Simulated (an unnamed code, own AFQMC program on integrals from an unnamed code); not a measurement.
AFQMC on a folder of integrals that the unnamed code wrote.

```yaml
crystal:
  periodic: [false, false, false]
  atoms:
    - {symbol: Si, position_ang: [0.000000, -0.036792, 1.649022]}
    - {symbol: Ge, position_ang: [0.000000, -0.003695, -0.646339]}
    - {symbol: H, position_ang: [0.000000, 1.291472, 0.631435]}
basis:
  gaussian: {orbitals: cc-pVDZ}
magnetization: {spin_polarized: true, initial_magnetization: 3}
correlation: {method: ccsd_t, electrons: outside_noble_gas, hamiltonian_folder: ham}
```

```sh
$ dft run in.yaml --threads 1 --pin off --events-out ev --progress --plain --max-ram 16896MiB --backend cuda --devices 0, --max-vram 18GiB
```

Options of the walk:

```
--method phaseless --trial hf --walkers 80 --populations 1 --least-time 40 --time-step 0.005 --steps-per-block 25 --equilibration-blocks 24 --max-blocks 480 --target-error 0.00072 --factor-cut 1e-05 --start determinant --seed 2295 --taylor-order 4
```

Times are imaginary, in 1/Eh. The walk had a cap of 60 s. Filled inner d shells are frozen with the cores.

afqmc prints:

```
orbitals 31  electrons 6 3  factors 241 of 558
reference energy -2364.73240315 Eh
CCSD correlation -0.16140493 Eh in 12 cycles, weight of the determinant in the CISD state 0.8696
energy of the start -2364.732403 Eh
 block  time / (1/Eh)  mean weight  energy / Eh
     1     0.125  0.9995  -2364.757554
     2     0.250  1.0005  -2364.779613
     3     0.375  0.9999  -2364.800577
     4     0.500  1.0006  -2364.814186
     5     0.625  1.0018  -2364.819860
     7     0.875  1.0000  -2364.841383
     9     1.125  1.0005  -2364.848892
    13     1.625  0.9991  -2364.873346
    37     4.625  0.9995  -2364.890241
    61     7.625  0.9998  -2364.890578
    85    10.625  0.9997  -2364.904769
   109    13.625  1.0001  -2364.903750
   133    16.625  1.0009  -2364.895744
   157    19.625  1.0006  -2364.926859
   181    22.625  0.9995  -2364.889590
   205    25.625  0.9990  -2364.899885
   229    28.625  0.9979  -2364.892637
   253    31.625  1.0014  -2364.911084
   277    34.625  1.0002  -2364.881692
   301    37.625  0.9999  -2364.904568
   325    40.625  0.9992  -2364.899774
   349    43.625  1.0018  -2364.894188
   373    46.625  0.9996  -2364.890917
   397    49.625  0.9981  -2364.898605
   421    52.625  1.0015  -2364.898752
   445    55.625  1.0006  -2364.878143
   469    58.625  1.0003  -2364.930797
   493    61.625  0.9993  -2364.909210
blocks merged  error / Eh  count
     1  0.000551  480
     2  0.000728  240
     4  0.000956  120
     8  0.001174  60
    16  0.001396  30
    32  0.001293  15
energy -2364.899567 +/- 0.001396 Eh
(rows thinned)
```

The run passed its tests (sampling time, drift between the halves within three errors, error under three times the target), which doesn't prove that it has relaxed.

Against this walk (error 38.0 meV) on the same determinant: CCSD(T) 9.2 meV lower (within the noise), CCSDT(Q) 59.0 meV lower (within the noise), CCSDTQ 60.3 meV lower (within the noise), a separate phaseless walk with a CISD trial and standard settings 43.2 ± 38.1 meV lower (within the noise). The error is statistical and leaves out the bias of the constraint.

Cautions: constraint bias not in the error; error above the target (38.0 against 19.6 meV); no relativity below Rb; no spin-orbit coupling; inner d shell frozen; another spin lies lower (by 1.62 eV); unrestricted determinant slightly spin contaminated (⟨S²⟩ 3.81 against 3.75).

The walk took 36 s on 1 × NVIDIA H100 80GB HBM3 with 2 threads of AMD EPYC 7R13 Processor (Zen 3) (shared host) (the card was shared). The log's last line is the phaseless energy.

CCSDT and higher add their correlation energy to the determinant of the CCSD(T) run, since their own runs factorise the integrals more tightly (a shift of under 2 meV). A walk keeps the symmetry of its determinant, which the program's search chose and which needn't be the lowest solution, so a lower state of the same spin and another symmetry isn't excluded.
